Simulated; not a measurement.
Results of PBEsol (PAW) for spinel ZnGa₂O₄.

Settings: plane-wave cutoff 520 eV, 8×8×8 k mesh, Fermi–Dirac smearing 0.01 eV, scalar-relativistic PAW data made under PBE.

Cell (relaxed at this level):

```xyz
14
Lattice="0.0000 4.1697 4.1697 4.1697 0.0000 4.1697 4.1697 4.1697 0.0000" Properties=species:S:1:pos:R:3 pbc="T T T"
Zn     0.0000     0.0000     0.0000
Zn     2.0849     2.0849     2.0849
Ga     3.1273     5.2121     3.1273
Ga     5.2121     3.1273     3.1273
Ga     3.1273     3.1273     5.2121
Ga     5.2121     5.2121     5.2121
O      5.1178     3.2217     5.1178
O      7.2026     5.3065     5.3065
O      5.1178     5.1178     3.2217
O      5.3065     7.2026     5.3065
O      3.2217     3.2217     3.2217
O      7.2026     7.2026     7.2026
O      3.2217     5.1178     5.1178
O      5.3065     5.3065     7.2026
```

Q: What does this level give for the bulk modulus, band gap, smallest direct gap on the k points sampled and pressure derivative B′ of the bulk modulus?

A: 
* **bulk modulus**: 187 GPa
* **band gap**: 2.50 eV (indirect)
* **smallest direct gap on the k points sampled**: 2.70 eV
* **pressure derivative B′ of the bulk modulus**: 4.5

Note: the bulk modulus comes from volumes at which shape and atoms were relaxed.

Spin–orbit coupling is not included.

Static lattice: no zero-point or thermal effects.

The program is a code for electronic structure.
